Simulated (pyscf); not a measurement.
PySCF, gas phase, ωB97X-D3(BJ)/def2-SVP geometries.

Problem. For water (H₂O) + HO–SnH(OH)–OH -> HO–Sn(OH)(OH)–OH + hydrogen (H₂), a four-centre exchange (singlet surface; H–O, H–Sn broken, O–Sn, H–H formed), PBE/def2-TZVP gives ΔE‡ = 96.5 kJ/mol and ΔE = -6.8 kJ/mol (zero: the separated reactants). In which direction and how far do B3LYP-D3(BJ)/def2-TZVP, M06-2X/def2-TZVP, ωB97M-D3(BJ)/def2-TZVP move these?

Solution. B3LYP-D3(BJ): ΔE‡ = 114.2 kJ/mol, ΔE = -7.3 kJ/mol; M06-2X: ΔE‡ = 109.4 kJ/mol, ΔE = -21.1 kJ/mol; ωB97M-D3(BJ): ΔE‡ = 121.8 kJ/mol, ΔE = -2.1 kJ/mol. PBE's barrier lies under all of them, by 12.9 to 25.3 kJ/mol. Its reaction energy lies among theirs. Low barriers are usual for a GGA, whose delocalisation error favours stretched bonds. On the reactant side the descent ends in an adduct with a O–Sn contact (not fully relaxed), 57.8 kJ/mol under the separated species and 173.3 kJ/mol under the saddle at ωB97X-D3(BJ)/def2-TZVP. What is counted as formed (O–Sn) is already present as a longer contact in the reactant adduct; forming that adduct is a step of its own. At the saddle there is also a short H–Sn contact that neither side keeps. This is the saddle that the search found; another between the same sides may lie lower. Elements past Kr carry the def2 core potentials, without spin-orbit coupling.
